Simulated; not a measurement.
A run for the program: R-PBE/def2-TZVPPD on H2S (SMILES S) with ghost functions, monomers drawn apart or pushed together. Files ending in .json are basis or fitting sets from the Basis Set Exchange.

Input:
```yaml
crystal:
  periodic: [false, false, false]
  atoms:
    - {symbol: S, position_ang: [-0.23344105, -0.23086733, -0.08260392]}
    - {symbol: H, position_ang: [0.58208655, 0.81659205, 0.11794158]}
    - {symbol: H, position_ang: [-1.30168883, 0.43315143, 0.38675016]}
basis:
  gaussian:
    orbitals: def2-TZVPPD.json
    ghost_atoms:
      - {symbol: Se, position_ang: [0.52724146, 0.41191003, 6.47351975]}
      - {symbol: H, position_ang: [0.74429490, 0.18205159, 7.91227558]}
      - {symbol: H, position_ang: [0.73773742, -1.00735666, 6.16496101]}
hamiltonian:
  xc: {name: PBE}
scf: {lower_state_search: off}
```

Program output:

```
WARN dft: RAYON_NUM_THREADS=1 ignored (pool sized by the plan → 1); use --threads N
Functional definition: PBE
these checks for a lower state are left out or cut short: stability, starts, cluster_reference, orbital_swaps, neighbouring_geometries, increment
integrals: 0.07 GiB planned
955 factors; their error is unknown
mean field: 0.48 GiB planned
mean field evaluation 1: about -10862.7940 eV, gradient 1.6e1 eV
mean field evaluation 2: about -10862.7195 eV, gradient 1.9e1 eV
mean field evaluation 4: about -10863.5912 eV, gradient 9.5e-1 eV
mean field evaluation 8: about -10863.5816 eV, gradient 1.6e-3 eV
mean field -10863.58157964 eV, -399.2292594519 hartree, gradient 1.6e-6 eV, S^2 0.000000; 0 other end points of the search recorded, 0 dependent functions left out
reference -10863.58163177 eV, -399.2292613675 hartree; 9, 9 occupied and 167, 167 virtual orbitals, 955 factors
Total energy: -10863.58163177 eV, -399.2292613675 hartree
Checks for a lower state left out: stability, starts, cluster_reference, orbital_swaps, neighbouring_geometries, increment
```

The calculation finished and met its thresholds.

Cost: about 0.7 core-seconds (a rough figure).
